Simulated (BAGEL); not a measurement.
**NEVPT2(10,8)/6-31G(d) (density fitting with cc-pvqz-jkfit, spherical functions) run of CS (SMILES [C-]#[S+])**

What is the vertical ionisation energy of CS at NEVPT2(10,8)/6-31G* (density fitting with cc-pvqz-jkfit, spherical functions)? 

Program for the calculation: BAGEL 1.2.2.

1 further run of the same task is left out (set aside as unsound or not needed).

## 1. The structure to begin with

CS has 2 atoms, charge 0, and is taken as a singlet. SMILES: `[C-]#[S+]`. Geometry: the measured bond length.

Bond lengths: C1–S2 1.535 Å.

## 2. The energy at NEVPT2(10,8)/6-31G(d) (density fitting with cc-pvqz-jkfit, spherical functions)

input.json

```json
{ "bagel" : [

{
  "title" : "molecule",
  "basis" : "6-31gs.json",
  "df_basis" : "cc-pvqz-jkfit",
  "angstrom" : true,
  "geometry" : [
    { "atom" : "C", "xyz" : [    0.000000,    0.000000,    0.000000 ] },
    { "atom" : "S", "xyz" : [    0.000000,    0.000000,    1.534941 ] }
  ]
},
{
  "title" : "hf"
},
{
  "title" : "casscf",
  "nstate" : 1,
  "nact" : 8,
  "nclosed" : 6,
  "maxiter" : 200,
  "natocc" : true
},
{
  "title" : "nevpt2",
  "nstate" : 1,
  "nact" : 8,
  "nclosed" : 6,
  "maxiter" : 200,
  "natocc" : true,
  "ncore" : 6
},
{
  "title" : "print",
  "file" : "orbitals.molden",
  "orbitals" : true
}

]}
```

The basis set 6-31G* is read from a file made from the Basis Set Exchange's data (not shown).

Command:

```console
$ BAGEL_NUM_THREADS=1 BAGEL input.json > input.out
```

The log of the run:

```text
* using 1 threads per process

  ===============================================================
  ===============================================================

  *** Geometry ***

  { "atom" : "C", "xyz" : [      0.000000,      0.000000,      0.000000 ] },
  { "atom" : "S", "xyz" : [      0.000000,      0.000000,      2.900618 ] },

  Number of auxiliary basis functions:      254

  Since a DF basis is specified, we compute 2- and 3-index integrals:
    o Being stored without compression. Storage requirement is 0.002 GB

  Number of basis functions:       32
  Number of electrons      :       22

    * METHOD: MOLECULE                             0.04

  *** RHF ***

  === Nuclear Repulsion ===
    33.0963940792

      * DIIS with orbital gradients will be used.

  === RHF iteration (6-31gs.json) ===
      0       -435.28748348          0.00809038           0.00
      1       -435.29963220          0.00336689           0.00
      2       -435.30156371          0.00225899           0.00
      3       -435.30237341          0.00051600           0.00
      4       -435.30246293          0.00015383           0.00
      5       -435.30247016          0.00003220           0.00
      6       -435.30247040          0.00000535           0.01
      7       -435.30247041          0.00000106           0.01
      8       -435.30247041          0.00000016           0.01
      9       -435.30247041          0.00000007           0.00
     10       -435.30247041          0.00000001           0.01
    * SCF iteration converged.

    * Permanent dipole moment:
           (   -0.000000,    -0.000000,    -0.495979) a.u.

    * METHOD: HF                                   0.09

  ---------------------------
      CASSCF calculation
  ---------------------------

    * nstate   :      1
    * nclosed  :      6
    * nact     :      8
    * nvirt    :     18
  === CASSCF iteration (6-31gs.json) ===

    * Using the second-order algorithm

      0  0      -435.36924119     6.84e-03      0.04

      1  0      -435.40340273     2.28e-03      0.06

      2  0      -435.40713179     5.12e-04      0.06

      3  0      -435.40739227     1.82e-04      0.06

      4  0      -435.40742975     7.00e-05      0.06

      5  0      -435.40743563     2.83e-05      0.06

      6  0      -435.40743658     1.16e-05      0.06

      7  0      -435.40743673     4.84e-06      0.06

      8  0      -435.40743676     2.03e-06      0.06

      9  0      -435.40743676     8.57e-07      0.06

     10  0      -435.40743676     3.63e-07      0.06

     11  0      -435.40743676     1.55e-07      0.06

     12  0      -435.40743676     6.59e-08      0.06

     13  0      -435.40743676     2.81e-08      0.06

     14  0      -435.40743676     1.20e-08      0.06

     15  0      -435.40743676     5.11e-09      0.05

    * Second-order optimization converged. *

     guess   0:   closed 11111...             open ........

  === FCI iteration ===

      0  0      -435.29837790     7.11e-03      0.00
      1  0      -435.38841389     3.41e-03      0.00
      2  0      -435.40413233     1.40e-03      0.00
      3  0      -435.40712190     4.28e-04      0.00
      4  0      -435.40739869     1.56e-04      0.00
      5  0      -435.40743387     4.03e-05      0.00
      6  0      -435.40743649     1.26e-05      0.00
      7  0      -435.40743673     4.29e-06      0.00
      8  0      -435.40743676     1.40e-06      0.00
      9  0      -435.40743676     4.78e-07      0.00
     10  0      -435.40743676     1.30e-07      0.00
     11  0      -435.40743676     2.82e-08      0.00
     12  0      -435.40743676     7.89e-09      0.00
     13  0      -435.40743676     2.39e-09      0.00
     14  0      -435.40743676     8.08e-10      0.00
     15  0      -435.40743676     2.58e-10      0.00
     16  0 *    -435.40743676     8.65e-11      0.00

     * ci vector, state   0, <S^2> = -0.0000
       22222...    -0.9567786171
       2222.2..     0.0705308050
       222.2.2.     0.0705308050
       222bbaa.     0.0522385527
       222aabb.     0.0522385527
       222ba.2.     0.0500645951
       222ab.2.     0.0500645951
       222ba2..    -0.0500645951
       222ab2..    -0.0500645951
       2222.ba.     0.0500645951
       2222.ab.     0.0500645951
       222.2ba.    -0.0500645951
       222.2ab.    -0.0500645951

    * METHOD: CASSCF                               0.94

    * freezing 6 orbitals

  === DF-NEVPT2 calculation ===

    * 3-index integral transformation done
    * assembly done

      NEVPT2 correlation energy:   -0.1308659150      0.01

          (+0)      0.0000000000
          (+0)'     0.0000000000
          (+1)      0.0000000000
          (+1)'     0.0000000000
          (+2)      0.0000000000
          (-1)      0.0000000000
          (-1)'    -0.0673567576
          (-2)     -0.0635091573

      NEVPT2 total energy:       -435.5383026777

    * METHOD: NEVPT2                               6.48

    * METHOD: PRINT                                0.00

  ===============================================================
```

Wall time 7.8 s (1 thread of Arm Neoverse V2, shared host); peak memory 0.51 GiB.

## 3. The doublet cation

job.json

```json
{ "bagel": [

{
  "title": "molecule",
  "basis": "6-31gs.json",
  "df_basis": "cc-pvqz-jkfit",
  "angstrom": "true",
  "geometry": [
    { "atom": "C", "xyz": [    0.000000,    0.000000,    0.000000 ] },
    { "atom": "S", "xyz": [    0.000000,    0.000000,    1.534941 ] }
  ]
},
{ "title": "hf", "charge": 2 },
{ "title": "casscf", "nstate": 1, "nact": 8, "nclosed": 6, "charge": 1, "nspin": 1, "maxiter": 200, "natocc": "true" },
{
  "title": "nevpt2",
  "nstate": 1,
  "nact": 8,
  "nclosed": 6,
  "charge": 1,
  "nspin": 1,
  "maxiter": 200,
  "natocc": "true",
  "ncore": 6
},
{ "title": "print", "file": "orbitals.molden", "orbitals": "true" }

]}
```

The basis set 6-31G* is read from a file made from the Basis Set Exchange's data (not shown).

Command:

```console
$ BAGEL_NUM_THREADS=1 BAGEL job.json > job.out
```

The log of the run:

```text
* using 1 threads per process

  ===============================================================
  ===============================================================

  *** Geometry ***

  { "atom" : "C", "xyz" : [      0.000000,      0.000000,      0.000000 ] },
  { "atom" : "S", "xyz" : [      0.000000,      0.000000,      2.900618 ] },

  Number of auxiliary basis functions:      254

  Since a DF basis is specified, we compute 2- and 3-index integrals:
    o Being stored without compression. Storage requirement is 0.002 GB

  Number of basis functions:       32
  Number of electrons      :       22

    * METHOD: MOLECULE                             0.04

  *** RHF ***

  === Nuclear Repulsion ===
    33.0963940792

      * DIIS with orbital gradients will be used.

  === RHF iteration (6-31gs.json) ===
      0       -433.92811264          0.03064140           0.00
      1       -433.99061325          0.02889640           0.00
      2       -434.05521031          0.00847422           0.00
      3       -434.06323338          0.00240779           0.00
      4       -434.06550656          0.00125877           0.00
      5       -434.06633661          0.00036649           0.00
[... 4 lines of this table left out ...]
     10       -434.06637131          0.00000003           0.00
     11       -434.06637131          0.00000001           0.00
    * SCF iteration converged.

    * Permanent dipole moment:
           (   -0.000000,    -0.000000,     1.034610) a.u.

    * METHOD: HF                                   0.09

  ---------------------------
      CASSCF calculation
  ---------------------------

    * nstate   :      1
    * nclosed  :      6
    * nact     :      8
    * nvirt    :     18
  === CASSCF iteration (6-31gs.json) ===

    * Using the second-order algorithm

      0  0      -435.00333657     2.22e-02      0.06

      1  0      -435.03982662     2.34e-03      0.07

      2  0      -435.04358327     5.61e-04      0.07

[... 23 lines of this table left out ...]

     15  0      -435.04394555     9.83e-09      0.07

    * Second-order optimization converged. *

     guess   0:   closed 1111....             open ....1...

  === FCI iteration ===

      0  0      -434.89960446     7.01e-03      0.00
      1  0      -435.01385106     3.43e-03      0.00
      2  0      -435.03608399     1.68e-03      0.00
      3  0      -435.04208419     7.80e-04      0.00
      4  0      -435.04361708     3.80e-04      0.00
      5  0      -435.04386817     1.98e-04      0.00
[... 12 lines of this table left out ...]
     18  0      -435.04394555     1.07e-09      0.00
     19  0      -435.04394555     3.53e-10      0.00
    ** throwing out 1 trial vectors **
     20  0      -435.04394555     1.20e-10      0.00
    ** throwing out 1 trial vectors **
     21  0 *    -435.04394555     4.00e-11      0.00

     * ci vector, state   0, <S^2> = 0.7500
       2222a...    -0.9231391651
       222.a2..    -0.1479050017
       22.2a.2.    -0.1479050017
       222aba..     0.1083147857
       22a2b.a.     0.1083147857
       22baaba.    -0.0881587591
       22abaab.    -0.0881587591
       22b2a.a.     0.0627928642
       222baa..     0.0627928642
       2a2b2a..     0.0570104053
       2ab22.a.     0.0570104053

    * METHOD: CASSCF                               1.13

    * freezing 6 orbitals

  === DF-NEVPT2 calculation ===

    * 3-index integral transformation done
    * assembly done

      NEVPT2 correlation energy:   -0.1052734542      0.01

          (+0)      0.0000000000
          (+0)'     0.0000000000
          (+1)      0.0000000000
          (+1)'     0.0000000000
          (+2)      0.0000000000
          (-1)      0.0000000000
          (-1)'    -0.0596840537
          (-2)     -0.0455894006

      NEVPT2 total energy:       -435.1492190029

    * METHOD: NEVPT2                               6.72

    * METHOD: PRINT                                0.00

  ===============================================================
```

It took 8.4 s on 1 thread of Arm Neoverse V2, shared host; peak memory 0.52 GiB.

## 4. Outcome

Level: NEVPT2(10,8)/6-31G* (density fitting with cc-pvqz-jkfit, spherical functions), 6 core orbitals frozen.

```
                                          quantity          value
                          singlet CS: total energy  -435.53830 Eh
                      doublet cation: total energy  -435.14922 Eh
vertical ionisation energy (to the doublet cation)      10.588 eV
```

In words: Removing an electron at fixed nuclei costs 10.59 eV (1022 kJ/mol).
